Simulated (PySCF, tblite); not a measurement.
# C3HNO: changes of charge, electronic excitations, EPR parameters, part 3 of 4

tblite 0.8.0 and PySCF 2.14.0. Atoms count from 0.

## 24. Single point (C3HNO): wB97X-D3(BJ)/def2-TZVP in dichloromethane

Geometry: PBE0-D3(BJ)/def2-SVP.

The job: settings as JSON, then the geometry in Å.

```
{"job": {"kind": "sp", "xc": "wB97X", "basis": "def2-TZVP", "d3": "d3bj", "grid": 2, "solvent": "dichloromethane"}, "charge": 0, "multiplicity": 1}
N      2.275668    -0.672530     0.024638
C      1.228991    -0.179642     0.116274
C     -0.043015     0.430419     0.231817
C     -1.166261    -0.247967     0.013156
O     -2.151325    -0.814815    -0.169059
H     -0.140640     1.485106     0.506942
```

The log of the run:

```text
final grid: 61200 points
cycle   1  E = -245.0114209778  dE = -1.051e-03  |g| = 5.332e-02  |ddm| = 1.507e-01
cycle   2  E = -245.0110605826  dE =  3.604e-04  |g| = 7.010e-02  |ddm| = 7.905e-02
cycle   3  E = -245.0120321009  dE = -9.715e-04  |g| = 5.673e-03  |ddm| = 3.796e-02
cycle   4  E = -245.0120438972  dE = -1.180e-05  |g| = 3.250e-03  |ddm| = 1.374e-02
cycle   5  E = -245.0120468390  dE = -2.942e-06  |g| = 9.751e-04  |ddm| = 8.477e-03
cycle   6  E = -245.0120470842  dE = -2.452e-07  |g| = 2.863e-04  |ddm| = 1.860e-03
cycle   7  E = -245.0120471295  dE = -4.533e-08  |g| = 1.093e-04  |ddm| = 1.158e-03
cycle   8  E = -245.0120471382  dE = -8.661e-09  |g| = 3.454e-05  |ddm| = 4.245e-04
converged SCF energy = -245.0120471382
```

Run time: 4.6 s. Hardware: 1 thread of Arm Neoverse V1, shared host; peak memory 0.59 GiB.

## 25. Single point (C₃HNO+ (doublet), N#C[CH]C#[O+]): wB97X-D3(BJ)/def2-TZVP in dichloromethane

Geometry: PBE0-D3(BJ)/def2-SVP.

The job: settings as JSON, then the geometry in Å.

```
{"job": {"kind": "sp", "xc": "wB97X", "basis": "def2-TZVP", "d3": "d3bj", "grid": 2, "solvent": "dichloromethane"}, "charge": 1, "multiplicity": 2}
N      2.286632    -0.635245     0.020975
C      1.218898    -0.147509     0.112511
C     -0.021784     0.445969     0.227907
C     -1.180248    -0.291991     0.003238
O     -2.128940    -0.865202    -0.172726
H     -0.145938     1.509568     0.497199
```

The log of the run:

```text
final grid: 61200 points
cycle   1  E = -244.7283666518  dE = -1.583e-03  |g| = 5.908e-02  |ddm| = 1.205e-01
cycle   2  E = -244.7273439877  dE =  1.023e-03  |g| = 8.041e-02  |ddm| = 7.567e-02
cycle   3  E = -244.7299375690  dE = -2.594e-03  |g| = 6.895e-03  |ddm| = 3.823e-02
cycle   4  E = -244.7300086045  dE = -7.104e-05  |g| = 5.453e-03  |ddm| = 1.193e-02
cycle   5  E = -244.7300536245  dE = -4.502e-05  |g| = 2.463e-03  |ddm| = 1.000e-02
cycle   6  E = -244.7300735255  dE = -1.990e-05  |g| = 1.440e-03  |ddm| = 5.545e-03
cycle   7  E = -244.7300857749  dE = -1.225e-05  |g| = 5.991e-04  |ddm| = 5.452e-03
cycle   8  E = -244.7300873441  dE = -1.569e-06  |g| = 2.705e-04  |ddm| = 1.988e-03
cycle   9  E = -244.7300875898  dE = -2.457e-07  |g| = 1.408e-04  |ddm| = 7.727e-04
cycle  10  E = -244.7300876511  dE = -6.127e-08  |g| = 5.735e-05  |ddm| = 3.570e-04
cycle  11  E = -244.7300876604  dE = -9.339e-09  |g| = 3.261e-05  |ddm| = 1.371e-04
converged SCF energy = -244.7300876604
```

Run time: 8.3 s. Hardware: 1 thread of Arm Neoverse V1, shared host; peak memory 0.59 GiB.

## 26. Changes of charge: wB97X-D3(BJ)/def2-TZVP

This step combines the energies above: geometries from PBE0-D3(BJ)/def2-SVP, zero-point and thermal terms from PBE0-D3(BJ)/def2-SVP.

The job: settings as JSON, then the geometry in Å.

```
{"job": {"kind": "rx", "dirs": [1], "geom": {"xc": "PBE0", "basis": "def2-SVP", "d3": "d3bj", "grid": 1}, "hess": 1, "level": {"xc": "wB97X", "basis": "def2-TZVP", "d3": "d3bj", "solvents": ["dichloromethane"]}}, "charge": 0, "multiplicity": 1}
N      2.275668    -0.672530     0.024638
C      1.228991    -0.179642     0.116274
C     -0.043015     0.430419     0.231817
C     -1.166261    -0.247967     0.013156
O     -2.151325    -0.814815    -0.169059
H     -0.140640     1.485106     0.506942
```

Output (the driver's rows laid out field by field):

```text
ionisation and electron attachment, wB97X-D3(BJ)/def2-TZVP // PBE0-D3(BJ)/def2-SVP

row 1
  change                  oxidation
  charge                  1
  multiplicity            2
  vertical_ev             10.2869
  vertical_s2             0.781
  formula                 C3HNO
  smiles                  N#C[CH]C#[O+]
  kept                    yes
  pieces                  1
  point_group             Cs
  adiabatic_electronic_ev 10.1207
  adiabatic_ev            10.0938
  free_energy_ev          10.0725
  s2                      0.782
  bonds_moved             2 3 1.33 1.392; 1 2 1.415 1.38; 3 4 1.151 1.122; 0 1 1.161 1.177
  spin_on                 2 C 0.526; 0 N 0.491; 1 C -0.179; 4 O 0.169
  charge_moved            0 N 0.278; 2 C 0.26; 4 O 0.232; 3 C 0.114
  vertical_back_ev        9.9176
  relaxation_parent_ev    0.2031
  relaxation_ion_ev       0.1662
  reorganisation_ev       0.3693
  solution                solvent dichloromethane, absolute_potential_v 7.6243, solvation_parent_kj -25.56, solvation_ion_kj -261.78
```

It took 42 s on 1 thread of Arm Neoverse V1, shared host; peak memory 0.59 GiB.

Energy taken up on oxidation, or given off on reduction (eV; adiabatic with zero-point energy):

| change | product | vertical | adiabatic | free energy | reorganisation | ⟨S²⟩ |
| --- | --- | --- | --- | --- | --- | --- |
| oxidation (multiplicity 2) | N#C[CH]C#[O+] | 10.29 | 10.09 | 10.07 | 0.37 | 0.78 |

On oxidation to multiplicity 2 charge changes most on N0 (+0.28 e), C2 (+0.26 e), O4 (+0.23 e); the spin sits on C2 (0.53), N0 (0.49), C1 (-0.18); the bond C2–C3 goes from 1.330 to 1.392 Å; the absolute potential is 7.62 V in dichloromethane.

## 27. Single point (C₃HNO): OPBE/ma-def2-TZVP

Geometry: PBE0-D3(BJ)/def2-SVP.

The job: settings as JSON, then the geometry in Å.

```
{"job": {"kind": "sp", "xc": "OPBE", "basis": "ma-def2-TZVP", "grid": 2}, "charge": 0, "multiplicity": 1}
N      2.275668    -0.672530     0.024638
C      1.228991    -0.179642     0.116274
C     -0.043015     0.430419     0.231817
C     -1.166261    -0.247967     0.013156
O     -2.151325    -0.814815    -0.169059
H     -0.140640     1.485106     0.506942
```

The log of the run:

```text
coarse grid: 6032 points
cycle   1  E = -244.7220306181  dE =  8.285e-01  |g| = 7.526e-01  |ddm| = 2.723e+00
cycle   2  E = -243.7871130316  dE =  9.349e-01  |g| = 2.236e+00  |ddm| = 2.273e+00
cycle   3  E = -244.8129071510  dE = -1.026e+00  |g| = 3.298e-01  |ddm| = 1.702e+00
cycle   4  E = -244.8355069554  dE = -2.260e-02  |g| = 1.546e-01  |ddm| = 3.316e-01
cycle   5  E = -244.8411604687  dE = -5.654e-03  |g| = 3.921e-02  |ddm| = 1.378e-01
cycle   6  E = -244.8414638183  dE = -3.033e-04  |g| = 1.764e-02  |ddm| = 5.527e-02
cycle   7  E = -244.8415187300  dE = -5.491e-05  |g| = 7.301e-03  |ddm| = 1.537e-02
cycle   8  E = -244.8415316885  dE = -1.296e-05  |g| = 1.434e-03  |ddm| = 7.336e-03
cycle   9  E = -244.8415321896  dE = -5.012e-07  |g| = 3.650e-04  |ddm| = 2.027e-03
final grid: 61200 points
cycle  10  E = -244.8238405154  dE = -3.910e-05  |g| = 2.437e-02  |ddm| = 1.798e-01
cycle  11  E = -244.8228743143  dE =  9.662e-04  |g| = 7.435e-02  |ddm| = 5.619e-02
cycle  12  E = -244.8239401808  dE = -1.066e-03  |g| = 4.526e-03  |ddm| = 4.343e-02
cycle  13  E = -244.8239438351  dE = -3.654e-06  |g| = 2.638e-03  |ddm| = 4.407e-03
cycle  14  E = -244.8239452009  dE = -1.366e-06  |g| = 8.223e-04  |ddm| = 1.977e-03
cycle  15  E = -244.8239453616  dE = -1.607e-07  |g| = 1.511e-04  |ddm| = 6.921e-04
cycle  16  E = -244.8239453667  dE = -5.095e-09  |g| = 6.176e-05  |ddm| = 1.930e-04
converged SCF energy = -244.8239453667
```

Run time: 11 s. Hardware: 1 thread of Arm Neoverse V1, shared host.

## 28. Single point (C3HNO+ (doublet)): OPBE/ma-def2-TZVP

Geometry: PBE0-D3(BJ)/def2-SVP, that of another charge or spin state.

The job, as its differences from that of step 27:

```diff
@@ -1,2 +1,2 @@
-{"job": {"kind": "sp", "xc": "OPBE", "basis": "ma-def2-TZVP", "grid": 2}, "charge": 0, "multiplicity": 1}
+{"job": {"kind": "sp", "xc": "OPBE", "basis": "ma-def2-TZVP", "grid": 2}, "charge": 1, "multiplicity": 2}
 N      2.275668    -0.672530     0.024638
```

The log of the run:

```text
final grid: 61200 points
cycle   1  E = -244.4276071944  dE = -3.230e-03  |g| = 2.344e-01  |ddm| = 5.047e-01
cycle   2  E = -244.3577899315  dE =  6.982e-02  |g| = 4.537e-01  |ddm| = 5.103e-01
cycle   3  E = -244.4394216709  dE = -8.163e-02  |g| = 2.045e-01  |ddm| = 3.122e-01
cycle   4  E = -244.4542300096  dE = -1.481e-02  |g| = 4.379e-02  |ddm| = 1.323e-01
cycle   5  E = -244.4549391799  dE = -7.092e-04  |g| = 1.852e-02  |ddm| = 3.101e-02
cycle   6  E = -244.4550272975  dE = -8.812e-05  |g| = 1.209e-02  |ddm| = 1.692e-02
cycle   7  E = -244.4550994451  dE = -7.215e-05  |g| = 3.687e-03  |ddm| = 1.177e-02
cycle   8  E = -244.4551087936  dE = -9.349e-06  |g| = 1.474e-03  |ddm| = 4.326e-03
cycle   9  E = -244.4551108119  dE = -2.018e-06  |g| = 6.212e-04  |ddm| = 2.475e-03
cycle  10  E = -244.4551111867  dE = -3.747e-07  |g| = 1.824e-04  |ddm| = 1.182e-03
cycle  11  E = -244.4551112029  dE = -1.618e-08  |g| = 1.487e-04  |ddm| = 3.358e-04
cycle  12  E = -244.4551112143  dE = -1.147e-08  |g| = 2.815e-05  |ddm| = 1.453e-04
cycle  13  E = -244.4551112149  dE = -5.493e-10  |g| = 1.484e-05  |ddm| = 4.382e-05
converged SCF energy = -244.4551112149
```

Run time: 14 s. Hardware: 1 thread of Arm Neoverse V1, shared host.

## 29. Single point (C3HNO): OPBE/ma-def2-TZVP

Geometry: PBE0-D3(BJ)/def2-SVP, that of another charge or spin state.

The job: settings as JSON, then the geometry in Å.

```
{"job": {"kind": "sp", "xc": "OPBE", "basis": "ma-def2-TZVP", "grid": 2}, "charge": 0, "multiplicity": 1}
N      2.286632    -0.635245     0.020975
C      1.218898    -0.147509     0.112511
C     -0.021784     0.445969     0.227907
C     -1.180248    -0.291991     0.003238
O     -2.128940    -0.865202    -0.172726
H     -0.145938     1.509568     0.497199
```

The log of the run:

```text
coarse grid: 6032 points
cycle   1  E = -244.7106438782  dE =  8.306e-01  |g| = 7.561e-01  |ddm| = 2.700e+00
cycle   2  E = -243.7806809838  dE =  9.300e-01  |g| = 2.180e+00  |ddm| = 2.332e+00
cycle   3  E = -244.8041094645  dE = -1.023e+00  |g| = 3.572e-01  |ddm| = 1.827e+00
cycle   4  E = -244.8261989160  dE = -2.209e-02  |g| = 1.972e-01  |ddm| = 3.140e-01
cycle   5  E = -244.8338846891  dE = -7.686e-03  |g| = 6.576e-02  |ddm| = 1.497e-01
cycle   6  E = -244.8345174967  dE = -6.328e-04  |g| = 3.362e-02  |ddm| = 6.688e-02
cycle   7  E = -244.8348220669  dE = -3.046e-04  |g| = 5.502e-03  |ddm| = 3.312e-02
cycle   8  E = -244.8348297703  dE = -7.703e-06  |g| = 1.538e-03  |ddm| = 7.145e-03
final grid: 61200 points
cycle   9  E = -244.8175559901  dE = -4.083e-05  |g| = 2.448e-02  |ddm| = 1.762e-01
cycle  10  E = -244.8166572543  dE =  8.987e-04  |g| = 7.224e-02  |ddm| = 5.104e-02
cycle  11  E = -244.8176533712  dE = -9.961e-04  |g| = 5.271e-03  |ddm| = 3.984e-02
cycle  12  E = -244.8176586417  dE = -5.271e-06  |g| = 2.725e-03  |ddm| = 4.414e-03
cycle  13  E = -244.8176599954  dE = -1.354e-06  |g| = 9.683e-04  |ddm| = 2.333e-03
cycle  14  E = -244.8176602721  dE = -2.768e-07  |g| = 1.332e-04  |ddm| = 9.821e-04
cycle  15  E = -244.8176602760  dE = -3.875e-09  |g| = 3.776e-05  |ddm| = 1.799e-04
converged SCF energy = -244.8176602760
```

Run time: 10 s. Hardware: 1 thread of Arm Neoverse V1, shared host.

## 30. Single point (C₃HNO+ (doublet), N#C[CH]C#[O+]): OPBE/ma-def2-TZVP

Geometry: PBE0-D3(BJ)/def2-SVP.

The job, as its differences from that of step 29:

```diff
@@ -1,2 +1,2 @@
-{"job": {"kind": "sp", "xc": "OPBE", "basis": "ma-def2-TZVP", "grid": 2}, "charge": 0, "multiplicity": 1}
+{"job": {"kind": "sp", "xc": "OPBE", "basis": "ma-def2-TZVP", "grid": 2}, "charge": 1, "multiplicity": 2}
 N      2.286632    -0.635245     0.020975
```

The log of the run:

```text
final grid: 61200 points
cycle   1  E = -244.4244270403  dE =  3.697e-03  |g| = 2.673e-01  |ddm| = 4.996e-01
cycle   2  E = -244.2934484677  dE =  1.310e-01  |g| = 5.985e-01  |ddm| = 6.791e-01
cycle   3  E = -244.4490355946  dE = -1.556e-01  |g| = 1.539e-01  |ddm| = 4.489e-01
cycle   4  E = -244.4573690856  dE = -8.333e-03  |g| = 6.651e-02  |ddm| = 1.202e-01
cycle   5  E = -244.4591676278  dE = -1.799e-03  |g| = 3.260e-02  |ddm| = 5.682e-02
cycle   6  E = -244.4596153904  dE = -4.478e-04  |g| = 9.473e-03  |ddm| = 2.138e-02
cycle   7  E = -244.4596580400  dE = -4.265e-05  |g| = 2.508e-03  |ddm| = 8.693e-03
cycle   8  E = -244.4596624119  dE = -4.372e-06  |g| = 1.498e-03  |ddm| = 3.649e-03
cycle   9  E = -244.4596643987  dE = -1.987e-06  |g| = 7.645e-04  |ddm| = 2.364e-03
cycle  10  E = -244.4596649411  dE = -5.425e-07  |g| = 1.835e-04  |ddm| = 1.288e-03
cycle  11  E = -244.4596649588  dE = -1.768e-08  |g| = 1.807e-04  |ddm| = 3.866e-04
cycle  12  E = -244.4596649748  dE = -1.597e-08  |g| = 4.802e-05  |ddm| = 1.825e-04
cycle  13  E = -244.4596649762  dE = -1.445e-09  |g| = 1.040e-05  |ddm| = 6.016e-05
converged SCF energy = -244.4596649762
```

It took 14 s on 1 thread of Arm Neoverse V1, shared host.

## 31. Single point (C3HNO): OPBE/ma-def2-TZVP in dichloromethane

Geometry: PBE0-D3(BJ)/def2-SVP.

The job: settings as JSON, then the geometry in Å.

```
{"job": {"kind": "sp", "xc": "OPBE", "basis": "ma-def2-TZVP", "grid": 2, "solvent": "dichloromethane"}, "charge": 0, "multiplicity": 1}
N      2.275668    -0.672530     0.024638
C      1.228991    -0.179642     0.116274
C     -0.043015     0.430419     0.231817
C     -1.166261    -0.247967     0.013156
O     -2.151325    -0.814815    -0.169059
H     -0.140640     1.485106     0.506942
```

The log of the run:

```text
final grid: 61200 points
cycle   1  E = -244.8292576225  dE =  2.107e-03  |g| = 1.246e-01  |ddm| = 2.767e-01
cycle   2  E = -244.7964104487  dE =  3.285e-02  |g| = 3.984e-01  |ddm| = 3.400e-01
cycle   3  E = -244.8328937583  dE = -3.648e-02  |g| = 2.013e-02  |ddm| = 2.780e-01
cycle   4  E = -244.8329977922  dE = -1.040e-04  |g| = 7.675e-03  |ddm| = 2.493e-02
cycle   5  E = -244.8330094582  dE = -1.167e-05  |g| = 3.992e-03  |ddm| = 7.543e-03
cycle   6  E = -244.8330123609  dE = -2.903e-06  |g| = 1.053e-03  |ddm| = 2.704e-03
cycle   7  E = -244.8330125850  dE = -2.242e-07  |g| = 3.189e-04  |ddm| = 9.480e-04
cycle   8  E = -244.8330126067  dE = -2.168e-08  |g| = 4.806e-05  |ddm| = 3.247e-04
cycle   9  E = -244.8330126073  dE = -5.584e-10  |g| = 1.124e-05  |ddm| = 5.629e-05
converged SCF energy = -244.8330126073
```

Run time: 4.8 s. Hardware: 1 thread of Arm Neoverse V1, shared host; peak memory 0.6 GiB.

## 32. Single point (C3HNO+ (doublet), N#C[CH]C#[O+]): OPBE/ma-def2-TZVP in dichloromethane

Geometry: PBE0-D3(BJ)/def2-SVP.

The job: settings as JSON, then the geometry in Å.

```
{"job": {"kind": "sp", "xc": "OPBE", "basis": "ma-def2-TZVP", "grid": 2, "solvent": "dichloromethane"}, "charge": 1, "multiplicity": 2}
N      2.286632    -0.635245     0.020975
C      1.218898    -0.147509     0.112511
C     -0.021784     0.445969     0.227907
C     -1.180248    -0.291991     0.003238
O     -2.128940    -0.865202    -0.172726
H     -0.145938     1.509568     0.497199
```

The log of the run:

```text
final grid: 61200 points
cycle   1  E = -244.5458640144  dE =  8.714e-03  |g| = 1.525e-01  |ddm| = 3.025e-01
cycle   2  E = -244.4221701835  dE =  1.237e-01  |g| = 5.215e-01  |ddm| = 4.291e-01
cycle   3  E = -244.5573615871  dE = -1.352e-01  |g| = 1.403e-02  |ddm| = 3.475e-01
cycle   4  E = -244.5573592252  dE =  2.362e-06  |g| = 1.561e-02  |ddm| = 2.291e-02
cycle   5  E = -244.5574576665  dE = -9.844e-05  |g| = 5.667e-03  |ddm| = 1.153e-02
cycle   6  E = -244.5574710903  dE = -1.342e-05  |g| = 1.027e-03  |ddm| = 3.861e-03
cycle   7  E = -244.5574715779  dE = -4.876e-07  |g| = 4.082e-04  |ddm| = 1.034e-03
cycle   8  E = -244.5574716732  dE = -9.525e-08  |g| = 1.835e-04  |ddm| = 4.326e-04
cycle   9  E = -244.5574717036  dE = -3.045e-08  |g| = 4.654e-05  |ddm| = 2.767e-04
cycle  10  E = -244.5574717071  dE = -3.480e-09  |g| = 1.897e-05  |ddm| = 1.061e-04
converged SCF energy = -244.5574717071
```

Wall time 7.4 s (1 thread of Arm Neoverse V1, shared host); peak memory 0.6 GiB.

## 33. Changes of charge: OPBE/ma-def2-TZVP

This step combines the energies above: geometries from PBE0-D3(BJ)/def2-SVP, zero-point and thermal terms from PBE0-D3(BJ)/def2-SVP.

The job: settings as JSON, then the geometry in Å.

```
{"job": {"kind": "rx", "dirs": [1], "geom": {"xc": "PBE0", "basis": "def2-SVP", "d3": "d3bj", "grid": 1}, "hess": 1, "level": {"xc": "OPBE", "basis": "ma-def2-TZVP", "solvents": ["dichloromethane"]}}, "charge": 0, "multiplicity": 1}
N      2.275668    -0.672530     0.024638
C      1.228991    -0.179642     0.116274
C     -0.043015     0.430419     0.231817
C     -1.166261    -0.247967     0.013156
O     -2.151325    -0.814815    -0.169059
H     -0.140640     1.485106     0.506942
```

Output (the driver's rows laid out field by field):

```text
ionisation and electron attachment, OPBE/ma-def2-TZVP // PBE0-D3(BJ)/def2-SVP

row 1
  change                  oxidation
  charge                  1
  multiplicity            2
  vertical_ev             10.0365
  vertical_s2             0.759
  formula                 C3HNO
  smiles                  N#C[CH]C#[O+]
  kept                    yes
  pieces                  1
  point_group             Cs
  adiabatic_electronic_ev 9.9126
  adiabatic_ev            9.8857
  free_energy_ev          9.8644
  s2                      0.76
  bonds_moved             2 3 1.33 1.392; 1 2 1.415 1.38; 3 4 1.151 1.122; 0 1 1.161 1.177
  spin_on                 2 C 0.491; 0 N 0.443; 4 O 0.154; 1 C -0.103
  charge_moved            0 N 0.275; 2 C 0.247; 4 O 0.22; 3 C 0.122
  vertical_back_ev        9.7415
  relaxation_parent_ev    0.171
  relaxation_ion_ev       0.1239
  reorganisation_ev       0.2949
  solution                solvent dichloromethane, absolute_potential_v 7.4497, solvation_parent_kj -23.81, solvation_ion_kj -256.79
```

Run time: 61 s. Hardware: 1 thread of Arm Neoverse V1, shared host; peak memory 0.6 GiB.

Energy taken up on oxidation, or given off on reduction (eV; adiabatic with zero-point energy):

| change | product | vertical | adiabatic | free energy | reorganisation | ⟨S²⟩ |
| --- | --- | --- | --- | --- | --- | --- |
| oxidation (multiplicity 2) | N#C[CH]C#[O+] | 10.04 | 9.89 | 9.86 | 0.29 | 0.76 |

On oxidation to multiplicity 2 charge changes most on N0 (+0.28 e), C2 (+0.25 e), O4 (+0.22 e); the spin sits on C2 (0.49), N0 (0.44), O4 (0.15); the bond C2–C3 goes from 1.330 to 1.392 Å; the absolute potential is 7.45 V in dichloromethane.

## 34. Single point (C₃HNO): TPSS-D3(BJ)/pcseg-1

Geometry: PBE0-D3(BJ)/def2-SVP.

The job: settings as JSON, then the geometry in Å.

```
{"job": {"kind": "sp", "xc": "TPSS", "basis": "pcseg-1", "d3": "d3bj", "grid": 3}, "charge": 0, "multiplicity": 1}
N      2.275668    -0.672530     0.024638
C      1.228991    -0.179642     0.116274
C     -0.043015     0.430419     0.231817
C     -1.166261    -0.247967     0.013156
O     -2.151325    -0.814815    -0.169059
H     -0.140640     1.485106     0.506942
```

The log of the run:

```text
coarse grid: 28312 points
cycle   1  E = -244.7245238842  dE =  8.445e-01  |g| = 7.327e-01  |ddm| = 3.013e+00
cycle   2  E = -243.8138535176  dE =  9.107e-01  |g| = 2.189e+00  |ddm| = 2.522e+00
cycle   3  E = -244.8159334983  dE = -1.002e+00  |g| = 2.991e-01  |ddm| = 1.974e+00
cycle   4  E = -244.8369753948  dE = -2.104e-02  |g| = 1.194e-01  |ddm| = 3.884e-01
cycle   5  E = -244.8406432186  dE = -3.668e-03  |g| = 2.766e-02  |ddm| = 1.361e-01
cycle   6  E = -244.8407918152  dE = -1.486e-04  |g| = 1.793e-02  |ddm| = 4.080e-02
cycle   7  E = -244.8408656470  dE = -7.383e-05  |g| = 3.136e-03  |ddm| = 1.644e-02
cycle   8  E = -244.8408678568  dE = -2.210e-06  |g| = 9.485e-04  |ddm| = 3.264e-03
final grid: 80152 points
cycle   9  E = -244.8408847710  dE =  3.338e-07  |g| = 1.555e-03  |ddm| = 2.300e-03
cycle  10  E = -244.8408827695  dE =  2.001e-06  |g| = 3.465e-03  |ddm| = 3.780e-03
cycle  11  E = -244.8408851752  dE = -2.406e-06  |g| = 8.708e-04  |ddm| = 2.836e-03
cycle  12  E = -244.8408853481  dE = -1.729e-07  |g| = 5.952e-05  |ddm| = 7.858e-04
cycle  13  E = -244.8408853488  dE = -7.517e-10  |g| = 2.163e-05  |ddm| = 6.073e-05
converged SCF energy = -244.8408853488
```

It took 4.8 s on 1 thread of Arm Neoverse V1, shared host.

## 35. Single point (C3HNO+ (doublet)): TPSS-D3(BJ)/pcseg-1

Geometry: PBE0-D3(BJ)/def2-SVP, that of another charge or spin state.

The job, as its differences from that of step 34:

```diff
@@ -1,2 +1,2 @@
-{"job": {"kind": "sp", "xc": "TPSS", "basis": "pcseg-1", "d3": "d3bj", "grid": 3}, "charge": 0, "multiplicity": 1}
+{"job": {"kind": "sp", "xc": "TPSS", "basis": "pcseg-1", "d3": "d3bj", "grid": 3}, "charge": 1, "multiplicity": 2}
 N      2.275668    -0.672530     0.024638
```

The log of the run:

```text
final grid: 80152 points
cycle   1  E = -244.4465552308  dE = -3.672e-03  |g| = 2.153e-01  |ddm| = 4.794e-01
cycle   2  E = -244.3947501677  dE =  5.181e-02  |g| = 3.954e-01  |ddm| = 4.666e-01
cycle   3  E = -244.4580230915  dE = -6.327e-02  |g| = 1.870e-01  |ddm| = 3.653e-01
cycle   4  E = -244.4708020426  dE = -1.278e-02  |g| = 3.720e-02  |ddm| = 1.335e-01
cycle   5  E = -244.4714055528  dE = -6.035e-04  |g| = 1.160e-02  |ddm| = 3.357e-02
cycle   6  E = -244.4714219259  dE = -1.637e-05  |g| = 9.991e-03  |ddm| = 1.493e-02
cycle   7  E = -244.4714677990  dE = -4.587e-05  |g| = 3.453e-03  |ddm| = 1.155e-02
cycle   8  E = -244.4714763500  dE = -8.551e-06  |g| = 1.215e-03  |ddm| = 5.231e-03
cycle   9  E = -244.4714779109  dE = -1.561e-06  |g| = 4.018e-04  |ddm| = 2.349e-03
cycle  10  E = -244.4714780781  dE = -1.672e-07  |g| = 1.045e-04  |ddm| = 7.530e-04
cycle  11  E = -244.4714780919  dE = -1.380e-08  |g| = 4.347e-05  |ddm| = 2.288e-04
cycle  12  E = -244.4714780932  dE = -1.286e-09  |g| = 2.945e-05  |ddm| = 7.249e-05
converged SCF energy = -244.4714780932
```

Run time: 8.6 s. Hardware: 1 thread of Arm Neoverse V1, shared host.

(Part 3 of 4 ends here.)
